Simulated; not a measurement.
in.yaml

```yaml
crystal:
  periodic: [false, false, false]
  atoms:
    - {symbol: W, position_ang: [0.000000, -0.170624, 1.409222]}
    - {symbol: O, position_ang: [0.000000, -0.279768, -0.381991]}
    - {symbol: H, position_ang: [0.000000, 0.450392, -1.027231]}
basis:
  gaussian: {orbitals: def2-SVP}
total_charge: 1
magnetization: {spin_polarized: true, initial_magnetization: 4}
correlation: {method: ccsd_t, electrons: outside_noble_gas}
output: {forces: true}
```

```sh
$ dft run in.yaml --threads 1 --pin off --events-out ev --progress --plain --max-ram 2393MiB
```

(1) Roughly how long does this take on 1 thread of Arm Neoverse V2, shared host, and how much host memory?

```
498 factors; integrals over basis functions are off by at most 8.2e-4 eV
mean field evaluation 1: about -3842.4023 eV, gradient 4.6e1 eV
mean field evaluation 2: about -3842.4098 eV, gradient 4.6e1 eV
mean field evaluation 4: about -3850.3640 eV, gradient 4.3e0 eV
mean field evaluation 8: about -3850.6312 eV, gradient 2.3e-1 eV
mean field evaluation 16: about -3845.7624 eV, gradient 2.3e1 eV
mean field evaluation 32: about -3847.3249 eV, gradient 7.0e0 eV
mean field evaluation 64: about -3850.2890 eV, gradient 4.3e0 eV
mean field evaluation 96: about -3847.7216 eV, gradient 6.9e0 eV
mean field evaluation 128: about -3844.9289 eV, gradient 5.6e0 eV
mean field evaluation 160: about -3850.1899 eV, gradient 2.7e-4 eV
...
mean field evaluation 576: about -3844.9875 eV, gradient 1.7e0 eV
mean field evaluation 608: about -3847.1705 eV, gradient 1.1e-4 eV
mean field -3850.63261678 eV, -141.5081386140 hartree, gradient 2.8e-6 eV, S^2 6.032202; 15 other end points of the search recorded, 0 dependent functions left out
determinant -3850.63261678 eV, -141.5081386140 hartree, with singles and doubles -3857.98068076 eV, -141.7781749849 hartree
determinant -3850.18990457 eV, -141.4918692407 hartree, with singles and doubles -3857.43313409 eV, -141.7580530158 hartree
determinant -3849.45201640 eV, -141.4647523505 hartree, with singles and doubles -3856.58201856 eV, -141.7267750969 hartree
determinant -3849.43817201 eV, -141.4642435783 hartree, with singles and doubles -3856.56752316 eV, -141.7262424008 hartree
determinant -3848.19923836 eV, -141.4187136066 hartree, with singles and doubles -3855.43041113 eV, -141.6844543043 hartree
determinant -3847.17049018 eV, -141.3809078084 hartree, with singles and doubles -3854.31624690 eV, -141.6435095242 hartree
determinant -3850.63261678 eV, -141.5081386140 hartree, with singles and doubles -3857.98389406 eV, -141.7782930713 hartree
determinant -3850.18990457 eV, -141.4918692407 hartree, with singles and doubles -3857.43639045 eV, -141.7581726849 hartree
5 core orbitals not correlated: weight in the atoms' cores, before any rotation towards them, 0.981 or more for the frozen orbitals, at most 0.015 for the correlated occupied ones
reference -3850.63261678 eV, -141.5081386140 hartree; 8, 4 occupied and 38, 42 virtual orbitals, 498 factors
second order -7.16205980 eV of doubles, -0.00000000 eV of singles
cycle   1  -7.35127082 eV  change    6.5e-6 eV  update   5.1e-6
cycle   2  -7.35127108 eV  change   -2.7e-7 eV  update   4.1e-6
cycle   3  -7.35126958 eV  change    1.5e-6 eV  update   3.2e-6
cycle   4  -7.35127095 eV  change   -1.4e-6 eV  update   1.3e-6
cycle   5  -7.35127223 eV  change   -1.3e-6 eV  update   9.2e-7
cycle   6  -7.35127120 eV  change    1.0e-6 eV  update   5.3e-7
cycle   7  -7.35127111 eV  change    9.4e-8 eV  update   2.9e-7
cycle   8  -7.35127109 eV  change    1.5e-8 eV  update   1.8e-7
perturbative correction -0.25843892 eV, -0.0094974550 hartree
the calculation of the forces begins
Total energy: -3858.24232678 eV, -141.7877902987 hartree
Atom 0 at     0.000000    -0.170624     1.409222 Å, force     0.000000     0.085582     1.631855 eV/Å
Atom 1 at     0.000000    -0.279768    -0.381991 Å, force     0.000000    -0.285132    -1.421539 eV/Å
Atom 2 at     0.000000     0.450392    -1.027231 Å, force     0.000000     0.199549    -0.210316 eV/Å
Dipole moment:     0.000000     0.261834     0.206796 e Å
```

Forces (eV/Å):
```
W    0.000  0.086  1.632
O    0.000 -0.285 -1.422
H    0.000  0.200 -0.210
```

## Answers

(1) 15 s wall and 0.19 GiB.
